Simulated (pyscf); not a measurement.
Structures and frequencies: ωB97X-D3(BJ)/def2-SVP in PySCF.

**Question.** For H₃C–Zn–CH₂–OH + CH₄ → H₃C–OH + H₃C–Zn–CH₃, an exchange assisted by a bridging atom (singlet surface; C–Zn, C–H broken, C–H, C–Zn formed), PBE/def2-TZVP gives ΔE‡ = 2.16 eV and ΔE = -0.13 eV (zero: the separated reactants). In which direction and how far do r²SCAN/def2-TZVP, PBE0-D3(BJ)/def2-TZVP, ωB97M-D3(BJ)/def2-TZVP move these?

**Answer.** r²SCAN: ΔE‡ = 2.04 eV, ΔE = -0.14 eV; PBE0-D3(BJ): ΔE‡ = 2.12 eV, ΔE = -0.14 eV; ωB97M-D3(BJ): ΔE‡ = 2.25 eV, ΔE = -0.14 eV. PBE's barrier lies among them. Its reaction energy lies within 0.02 eV of all three. On the product side the descent ends in a complex (not fully relaxed), 0.32 eV under the separated species and 2.67 eV under the saddle at ωB97X-D3(BJ)/def2-TZVP. At the saddle there is also a short H–Zn, O–Zn contact that neither side keeps, so another atom assists the step. One saddle was located; it need not be the lowest between these sides. Elements up to Kr have no core potential and no relativistic terms here.
